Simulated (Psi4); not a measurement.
**C2Cl2O2 (oxalyl chloride) at OMP2/cc-pVDZ (density fitting for correlation)**

Aim: the energy change on altering one bond length of C2Cl2O2 (oxalyl chloride) at OMP2/cc-pVDZ (density fitting for correlation), from 2 runs. 

The results are computed with Psi4 1.11.

## (1) Starting point

The species is C2Cl2O2 (6 atoms), meant as a singlet with charge 0. SMILES: `O=C(Cl)C(=O)Cl`. The coordinates come from a PBE0-D4/def2-TZVP relaxation. This is one conformer, not always the lowest.

Bond lengths: O1–C2 1.178 Å, C2–Cl3 1.739 Å, C2–C4 1.549 Å, C4–O5 1.178 Å, C4–Cl6 1.739 Å. Angles: O1–C2–Cl3 124.1°, O1–C2–C4 124.2°, Cl3–C2–C4 111.7°, C2–C4–O5 124.2°, C2–C4–Cl6 111.7°, O5–C4–Cl6 124.1°.

## (2) The energy at OMP2/cc-pVDZ (density fitting for correlation)

File c2cl2o2.json:

```json
{
  "schema_name": "qcschema_input",
  "schema_version": 1,
  "molecule": {
    "schema_name": "qcschema_molecule",
    "schema_version": 2,
    "symbols": ["O", "C", "Cl", "C", "O", "Cl"],
    "geometry": [-1.26142998, 0.10994427, -3.02626411, -0.69290588, -0.74583711, -1.05218061, -1.30733143, -3.84211557, -0.14176725, 0.69509796, 0.74513791, 1.05121685, 1.27985481, -0.11587801, 3.01827057, 1.28673342, 3.84874851, 0.15070566],
    "molecular_charge": 0,
    "molecular_multiplicity": 1,
    "fix_symmetry": "c1"
  },
  "driver": "energy",
  "model": {
    "method": "omp2",
    "basis": "cc-pVDZ"
  },
  "keywords": {
    "reference": "rhf",
    "puream": true,
    "e_convergence": 1e-09,
    "d_convergence": 1e-08,
    "scf_type": "pk",
    "num_frozen_docc": 14
  }
}
```

Started as:

```sh
$ psi4 --qcschema c2cl2o2.json -n 1 --memory 2200MB
```

stdout, shortened:

```text
[...]
  Running in c1 symmetry.
[...]
  Nuclear repulsion =  328.320572333126904
[...]
  Multiplicity = 1
[...]
  Nalpha       = 31
  Nbeta        = 31
[...]
    Number of basis functions: 92
[...]
   @RHF iter   1: -1144.28260871117163   -4.51401e-01   6.96484e-03 DIIS/ADIIS
[...]
   @RHF iter  12: -1144.46618577470258   -6.82121e-13   3.96421e-09 DIIS
[...]
    Orbital Energies [Eh]
    ---------------------
    Doubly Occupied:
       1A   -104.877041     2A   -104.877041     3A    -20.642776
       4A    -20.642773     5A    -11.451661     6A    -11.451155
       7A    -10.605211     8A    -10.605195     9A     -8.072673
      10A     -8.072673    11A     -8.069130    12A     -8.069129
      13A     -8.068798    14A     -8.068798    15A     -1.506459
      16A     -1.489540    17A     -1.179403    18A     -1.175372
      19A     -0.953255    20A     -0.783962    21A     -0.748638
      22A     -0.724407    23A     -0.677806    24A     -0.667807
      25A     -0.601569    26A     -0.561584    27A     -0.511436
      28A     -0.500271    29A     -0.490158    30A     -0.487891
      31A     -0.466552
[...]
  @RHF Final Energy: -1144.46618577470258
   => Energetics <=
    Nuclear Repulsion Energy =            328.3205723331269041
    One-Electron Energy =               -2231.3731920621121390
    Two-Electron Energy =                 758.5864339542827111
    Total Energy =                      -1144.4661857747025806
[...]
 Multipole Moments:
 ------------------------------------------------------------------------------------
     Multipole            Electronic (a.u.)      Nuclear  (a.u.)        Total (a.u.)
 ------------------------------------------------------------------------------------
 L = 1.  Multiply by 2.5417464519 to convert [e a0] to [Debye]
 Dipole X            :         -0.0104224            0.0069692           -0.0034532
 Dipole Y            :          0.0033576           -0.0022437            0.0011139
 Dipole Z            :          0.0045218           -0.0030252            0.0014966
 Magnitude           :                                                    0.0039249
[...]
	Warning: cc_lambda option is changed to TRUE
	For this residual convergence, default PCG convergence is:     1.00e-07
[...]
	DF-MP2 Total Energy (a.u.)         : -1145.35401467639622
[...]
	DF-MP2 Total Energy (a.u.)         : -1145.37257862524120
[...]
	DF-OMP2 Total Energy (a.u.)        : -1145.37257862529600
[...]
```

The result, in JSON:

```text
{
 "driver": "energy",
 "model": {
  "method": "omp2",
  "basis": "cc-pVDZ"
 },
 "success": true,
 "return_result": -1145.372578625296,
 "properties": {
  "calcinfo_nbasis": 92,
  "calcinfo_nmo": 92,
  "calcinfo_nalpha": 31,
  "calcinfo_nbeta": 31,
  "calcinfo_natom": 6,
  "nuclear_repulsion_energy": 328.3205723331269,
  "return_energy": -1145.372578625296,
  "scf_one_electron_energy": -2231.373192062112,
  "scf_two_electron_energy": 758.5864339542827,
  "scf_dipole_moment": [-0.003453201256453653, 0.0011139136812641226, 0.0014965978604789543],
  "scf_total_energy": -1144.4661857747026,
  "scf_iterations": 12,
  "mp2_singles_energy": 0.0,
  "mp2_doubles_energy": -0.887828901693716,
  "mp2_correlation_energy": -0.8878289016936378,
  "mp2_total_energy": -1145.3540146763962
 }
}
```

It took 22 s on 1 thread of Intel Xeon 6975P-C (Granite Rapids), shared host; peak memory 0.4 GiB.

## (3) The distorted shape

File c2cl2o2_ase.py:

```python
import numpy as np
from ase.calculators.psi4 import Psi4
from ase import Atoms

mol = Atoms(['O', 'C', 'Cl', 'C', 'O', 'Cl'], positions=[
    [-0.713936, 0.126524, -1.757567],
    [-0.413086, -0.326336, -0.712927],
    [-0.738226, -1.964816, -0.231157],
    [0.321414, 0.462654, 0.400143],
    [0.677270, -0.061320, 1.597200],
    [0.634494, 2.105014, -0.076387],
])
calc = Psi4(atoms=mol, method='omp2', basis='cc-pVDZ', memory='2200MB', num_threads=1, charge=0, multiplicity=1, label='calc', reference='rhf')
calc.psi4.set_options({'puream': True, 'e_convergence': 1e-09, 'd_convergence': 1e-08, 'scf_type': 'pk', 'num_frozen_docc': 14})
mol.calc = calc

print(f'energy: {mol.get_potential_energy():.6f} eV')
```

Started as:

```sh
$ python c2cl2o2_ase.py
```

calc.dat, shortened:

```text
[...]
  Running in c1 symmetry.
[...]
  Nuclear repulsion =  322.366801764466970
[...]
  Multiplicity = 1
[...]
  Nalpha       = 31
  Nbeta        = 31
[...]
    Number of basis functions: 92
[...]
   @RHF iter   1: -1144.18432522578087   -7.28777e-01   7.62097e-03 ADIIS/DIIS
[...]
   @RHF iter  15: -1144.41498223294047   -3.18323e-12   7.00969e-09 DIIS
[...]
    Orbital Energies [Eh]
    ---------------------
    Doubly Occupied:
       1A   -104.897583     2A   -104.879494     3A    -20.649527
       4A    -20.642254     5A    -11.472216     6A    -11.461972
       7A    -10.624477     8A    -10.607532     9A     -8.091964
      10A     -8.088390    11A     -8.087971    12A     -8.075011
      13A     -8.071426    14A     -8.071074    15A     -1.505497
      16A     -1.384096    17A     -1.191236    18A     -1.178922
      19A     -0.963010    20A     -0.784334    21A     -0.725754
      22A     -0.717332    23A     -0.655875    24A     -0.649472
      25A     -0.569952    26A     -0.550902    27A     -0.516914
      28A     -0.498807    29A     -0.494788    30A     -0.481296
      31A     -0.477552
[...]
  @RHF Final Energy: -1144.41498223294047
   => Energetics <=
    Nuclear Repulsion Energy =            322.3668017644669703
    One-Electron Energy =               -2219.4303094741544555
    Two-Electron Energy =                 752.6485254767468405
    Total Energy =                      -1144.4149822329404742
[...]
 Multipole Moments:
 ------------------------------------------------------------------------------------
     Multipole            Electronic (a.u.)      Nuclear  (a.u.)        Total (a.u.)
 ------------------------------------------------------------------------------------
 L = 1.  Multiply by 2.5417464519 to convert [e a0] to [Debye]
 Dipole X            :         -0.0911847            0.0179297           -0.0732550
 Dipole Y            :          0.2077161           -0.0183821            0.1893340
 Dipole Z            :         -0.3286576            0.0338442           -0.2948134
 Magnitude           :                                                    0.3579505
[...]
	Warning: cc_lambda option is changed to TRUE
	For this residual convergence, default PCG convergence is:     1.00e-07
[...]
	DF-MP2 Total Energy (a.u.)         : -1145.32829416266918
[...]
	DF-MP2 Total Energy (a.u.)         : -1145.35221836074879
[...]
	DF-OMP2 Total Energy (a.u.)        : -1145.35221836073697
[...]
```

Standard output:

```text
energy: -31166.621348 eV
```

It took 23 s on 1 thread of Intel Xeon 6975P-C (Granite Rapids), shared host; peak memory 0.44 GiB.

## (4) Summary of results

At OMP2/cc-pVDZ (density fitting for correlation), 14 core orbitals frozen:

```
                                                         quantity           value
                                        first shape: total energy  -1145.37258 Eh
                 first shape: HOMO energy (Hartree–Fock orbitals)       -12.70 eV
                 first shape: LUMO energy (Hartree–Fock orbitals)         0.77 eV
               first shape: HOMO–LUMO gap (Hartree–Fock orbitals)        13.47 eV
        first shape: correlation energy (14 core orbitals frozen)      -906.4 mEh
                                    distorted shape: total energy  -1145.35222 Eh
             distorted shape: HOMO energy (Hartree–Fock orbitals)       -12.99 eV
             distorted shape: LUMO energy (Hartree–Fock orbitals)        -0.09 eV
           distorted shape: HOMO–LUMO gap (Hartree–Fock orbitals)        12.91 eV
    distorted shape: correlation energy (14 core orbitals frozen)      -937.2 mEh
energy change with the C4–O5 bond stretched from 1.178 to 1.354 Å        0.554 eV
```

In words: With the C4–O5 bond stretched from 1.178 to 1.354 Å the energy rises by 0.55 eV (53.5 kJ/mol). The first shape isn't relaxed at this level, so the change isn't measured from a minimum.
